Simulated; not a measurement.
## HB–CH⁺, triplet in cc-pVTZ: errors against UCCSDT(Q)

Geometry: that of the HB–CH, quartet, kept fixed.

| atom | x (Å) | y (Å) | z (Å) |
| --- | --- | --- | --- |
| B | 0.0000 | -0.1048 | 0.8024 |
| C | 0.0000 | -0.0446 | -0.7232 |
| H | 0.0000 | 0.8949 | 1.4725 |
| H | 0.0000 | 0.7607 | -1.4612 |

Basis cc-pVTZ. Correlated methods freeze the noble-gas cores, which leaves 8 electrons in 86 orbitals. Prefix R: restricted or restricted open-shell reference; prefix U: unrestricted. Active spaces: valence = (8e, 10o) chosen from the atoms' valence shells.

Full CI isn't at hand for all of this; UCCSDT(Q) serves as the reference, and is uncertain by the last step of the cluster series or more. The frozen core follows each run's orbitals, which can shift R against U totals by a few meV.

The UHF ⟨S²⟩ is 2.041 and the T1 diagnostic (RCCSD) is 0.0465. The largest doubles amplitude (RCCSD) is 0.050. The T1 diagnostic (UCCSD) is 0.0343.

Q: From what is known of these methods and the diagnostics, rank them by the size of their error in total energy against UCCSDT(Q) in cc-pVTZ, smallest first (an estimate: the text doesn't fix the numbers).
A. UCCSDT
B. UMP2
C. NEVPT2 (valence space)
D. UCCSD
E. RHF

A: A (1.0 kJ/mol), D (24.0 kJ/mol), C (67.5 kJ/mol), B (103.2 kJ/mol), E (570.1 kJ/mol).

All errors are against UCCSDT(Q) in cc-pVTZ. Within each family the higher level lies nearer, as is usual though not guaranteed.

Natural occupations of CASSCF (valence space) about the gap: 1.974 1.964 1.955 0.987 0.985 0.051 0.026 0.023 0.020 0.014; effectively unpaired electrons, Σ n²(2−n)², 2.03.

Cost: 80 timed runs behind this (inputs of 4 atoms) took 0.3 to 44 s of wall time each (median 4.2 s), on 1 to 2 threads of AMD EPYC 7R13, plus one NVIDIA H100 GPU for 75 of the runs. Among them: CCSD(T)/cc-pVTZ (10 runs), 2.1 to 20 s each on one NVIDIA H100 GPU, with 2 threads; CCSDT(Q)/cc-pVTZ (10 runs), 5.5 to 44 s each on one NVIDIA H100 GPU, with 2 threads. The times give a sense of scale, and aren't a controlled comparison. The hosts and some GPUs were shared, and the program was a development build.
